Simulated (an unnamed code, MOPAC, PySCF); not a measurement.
Quantity: redistribution energy (mixed species minus the weighted end members), in kcal/mol, for 25 gas-phase cases. Each level is set beside frozen-core CCSD(T)/cc-pVTZ (unnamed code) at the same geometry; that level has limits of its own, so these are differences and not errors against nature. The cases were drawn at random from main-group species without core potentials whose T1 diagnostic is under 0.02 (0.04 for open shells) and whose DFT solution showed no instability where it was tested. HF, MP2 and DFT values come from PySCF or the unnamed code, semi-empirical ones (differences of heats of formation) from MOPAC.

```tsv
case	reference level	PBE-D3(BJ)/def2-TZVP
3 of 4 Cl replaced by SH of `Cl[Si](Cl)(Cl)Cl`	-0.11	-0.14
1 of 4 Cl replaced by SH of `Cl[Si](Cl)(Cl)Cl`	0.01	-0.03
2 of 3 Br replaced by OH of `[Br][Al]([Br])[Br]`	-0.66	-0.63
1 of 4 Cl replaced by H of `[Cl][Ge]([Cl])([Cl])[Cl]`	-1.23	-1.50
1 of 3 Cl replaced by SH of `ClB(Cl)Cl`	-1.05	-1.14
1 of 4 Br replaced by SH of `Br[Si](Br)(Br)Br`	-0.46	-0.47
3 of 4 Cl replaced by OH of `[Cl][Ge]([Cl])([Cl])[Cl]`	-0.25	-0.24
1 of 3 F replaced by NH2 of `[F][Al]([F])[F]`	-3.99	-3.90
1 of 3 OH replaced by H of `OB(O)O`	-2.37	-3.84
2 of 4 Cl replaced by H of `[Cl][Ge]([Cl])([Cl])[Cl]`	-0.74	-0.89
2 of 3 NH2 replaced by H of `[NH2][Al]([NH2])[NH2]`	-3.55	-4.11
2 of 3 OH replaced by H of `OB(O)O`	-3.15	-4.54
2 of 3 Br replaced by NH2 of `[Br][Ga]([Br])[Br]`	-3.92	-3.40
1 of 3 Br replaced by SH of `BrB(Br)Br`	-1.81	-1.80
1 of 3 Br replaced by OH of `[Br][Al]([Br])[Br]`	3.57	3.58
2 of 3 SiH3 replaced by H of `[SiH3][Al]([SiH3])[SiH3]`	0.79	0.84
2 of 3 Cl replaced by SH of `ClB(Cl)Cl`	-0.81	-0.87
1 of 3 SiH3 replaced by SH of `[SiH3][Ga]([SiH3])[SiH3]`	-3.25	-3.86
2 of 3 SiH3 replaced by SH of `[SiH3][Ga]([SiH3])[SiH3]`	-3.17	-3.69
2 of 3 Cl replaced by OH of `[Cl][Al]([Cl])[Cl]`	-0.79	-0.75
1 of 3 CH3 replaced by SH of `[CH3][Al]([CH3])[CH3]`	-2.87	-2.92
1 of 3 Cl replaced by CH3 of `ClB(Cl)Cl`	-4.53	-4.18
3 of 4 OH replaced by SH of `O[Si](O)(O)O`	2.09	1.92
1 of 4 OH replaced by SH of `O[Si](O)(O)O`	1.62	1.53
1 of 3 F replaced by SiH3 of `[F][Ga]([F])[F]`	-7.08	-9.35
```

### Question
How far do PBE and the other levels lie from the reference level over this set, and where does PBE do worst and best?

### Answer

```json
[
 {"level": "B3LYP-D3(BJ)/def2-TZVP", "cases": "12", "mean signed difference": "-0.22", "mean absolute difference": "0.26", "largest": "-0.70"},
 {"level": "CAM-B3LYP-D3(BJ)/def2-TZVP", "cases": "4", "mean signed difference": "-0.22", "mean absolute difference": "0.27", "largest": "-0.54"},
 {"level": "M06-2X/def2-TZVP", "cases": "5", "mean signed difference": "+0.27", "mean absolute difference": "0.31", "largest": "+0.69"},
 {"level": "PBE-D3(BJ)/def2-TZVP", "cases": "25", "mean signed difference": "-0.27", "mean absolute difference": "0.36", "largest": "-2.27"},
 {"level": "TPSSh-D3(BJ)/def2-TZVP", "cases": "4", "mean signed difference": "-0.06", "mean absolute difference": "0.25", "largest": "+0.36"},
 {"level": "r2SCAN-D4/def2-TZVP", "cases": "5", "mean signed difference": "-0.41", "mean absolute difference": "0.42", "largest": "-1.92"},
 {"level": "frozen-core MP2/cc-pVTZ", "cases": "25", "mean signed difference": "+0.09", "mean absolute difference": "0.12", "largest": "+0.34"},
 {"level": "B3LYP/3-21G", "cases": "25", "mean signed difference": "-1.96", "mean absolute difference": "2.05", "largest": "-7.49"},
 {"level": "B3LYP/6-311+G**", "cases": "14", "mean signed difference": "-0.29", "mean absolute difference": "0.35", "largest": "-0.72"},
 {"level": "B3LYP/6-31G*", "cases": "25", "mean signed difference": "-0.79", "mean absolute difference": "0.79", "largest": "-4.55"},
 {"level": "B3LYP/LANL2DZ", "cases": "22", "mean signed difference": "-1.24", "mean absolute difference": "1.67", "largest": "-7.68"},
 {"level": "BP86/6-31G*", "cases": "25", "mean signed difference": "-0.82", "mean absolute difference": "0.83", "largest": "-4.27"},
 {"level": "M06-2X/6-31G*", "cases": "25", "mean signed difference": "-0.48", "mean absolute difference": "0.61", "largest": "-3.03"},
 {"level": "PBE/6-31G*", "cases": "25", "mean signed difference": "-0.80", "mean absolute difference": "0.81", "largest": "-4.24"},
 {"level": "SVWN5/6-31G*", "cases": "25", "mean signed difference": "-0.82", "mean absolute difference": "0.88", "largest": "-4.40"},
 {"level": "frozen-core MP2/6-31G*", "cases": "25", "mean signed difference": "-0.27", "mean absolute difference": "0.43", "largest": "-1.87"},
 {"level": "HF/3-21G", "cases": "25", "mean signed difference": "-1.26", "mean absolute difference": "2.25", "largest": "-7.96"},
 {"level": "HF/6-31G*", "cases": "25", "mean signed difference": "-0.36", "mean absolute difference": "0.90", "largest": "-3.11"},
 {"level": "HF/STO-3G", "cases": "25", "mean signed difference": "-1.37", "mean absolute difference": "2.99", "largest": "+8.72"},
 {"level": "HF/cc-pVTZ", "cases": "25", "mean signed difference": "-0.27", "mean absolute difference": "0.71", "largest": "-2.54"},
 {"level": "AM1", "cases": "25", "mean signed difference": "+1.59", "mean absolute difference": "3.94", "largest": "+19.9"},
 {"level": "PM3", "cases": "25", "mean signed difference": "-0.56", "mean absolute difference": "3.81", "largest": "-12.6"},
 {"level": "PM6", "cases": "25", "mean signed difference": "-0.09", "mean absolute difference": "3.40", "largest": "+12.7"},
 {"level": "PM7", "cases": "25", "mean signed difference": "+0.70", "mean absolute difference": "5.05", "largest": "+56.9"}
]
```
PBE-D3(BJ)/def2-TZVP lies farthest off for 1 of 3 F replaced by SiH3 of `[F][Ga]([F])[F]` (-2.27 kcal/mol); 1 of 3 OH replaced by H of `OB(O)O` (-1.47 kcal/mol); 2 of 3 OH replaced by H of `OB(O)O` (-1.39 kcal/mol). It lies closest for 1 of 4 Br replaced by SH of `Br[Si](Br)(Br)Br` (-0.01 kcal/mol); 1 of 3 Br replaced by SH of `BrB(Br)Br` (+0.01 kcal/mol); 3 of 4 Cl replaced by OH of `[Cl][Ge]([Cl])([Cl])[Cl]` (+0.01 kcal/mol).
